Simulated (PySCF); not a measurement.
Several molecules and their computed UV-vis stick spectra, shuffled. Computed with PySCF 2.14.0, density-fitted response routines, TDDFT B3LYP/def2-SVPD, vertical, gas phase, core orbitals frozen in the response. Geometries: GFN2-xTB; one conformer of each isolated species. Triplets are in the Tamm–Dancoff approximation.

A. `Cl[SiH]1C=C[SiH2]C=C1`
B. `C1(C=CC(=O)N1)=O`
C. `C[C@@H](F)C[C@@H](C)C#N`

Lowest singlet levels (six at most, fewer where fewer were computed) with oscillator strengths:

1. 159 nm (f 0.004); 154 nm (f 0.002); 154 nm (f 0.021); 146 nm (f 0.023); 145 nm (f 0.041); 141 nm (f 0.005); T1 6.55 eV
2. 236 nm (f 0.007); 220 nm (f 0.002); 214 nm (f 0.001); 212 nm (f 0.058); 201 nm (f 0.006); 200 nm (f 0.000); T1 4.17 eV
3. 362 nm (f 0.000); 294 nm (f 0.000); 274 nm (f 0.005); 214 nm (f 0.325); 171 nm (f 0.000); 167 nm (f 0.017); T1 3.04 eV

Question: Which spectrum belongs to which structure?

Answer: 1 = C, 2 = A, 3 = B.
- A: S1 at 5.26 eV, HOMO→LUMO (89%); Löwdin shares by element: HOMO carbon 55% (atoms not listed hold the other 45%); LUMO carbon 62% (atoms not listed hold the other 38%); HOMO -7.81 and LUMO -1.44 eV; point group Cs, 1 of its 6 listed states under f = 0.0005.
- B: S1 at 3.43 eV, HOMO→LUMO (99%); Löwdin shares by element: HOMO oxygen 70%, nitrogen 8%, carbon 6% or more (atoms not listed hold the other 16%); LUMO carbon 39% or more, oxygen 30% (atoms not listed hold the other 31%); HOMO -7.95 and LUMO -3.16 eV; point group C2v, 3 of its 6 listed states under f = 0.0005.
- C: S1 at 7.81 eV, HOMO→LUMO (42%), HOMO→LUMO+2 (13%), HOMO-1→LUMO+1 (12%); Löwdin shares by element: HOMO carbon 37% or more, nitrogen 26% (atoms not listed hold the other 37%); LUMO carbon 34% or more, nitrogen 10% (atoms not listed hold the other 55%); HOMO -9.03 and LUMO 0.05 eV.

Timing: 3 timed runs behind this (TDDFT B3LYP/def2-SVPD; inputs of 10 to 18 atoms) took 16 to 71 s of wall time each, on one thread of Arm Neoverse V2 (where recorded). Some hosts were shared with other jobs, which can slow a run.
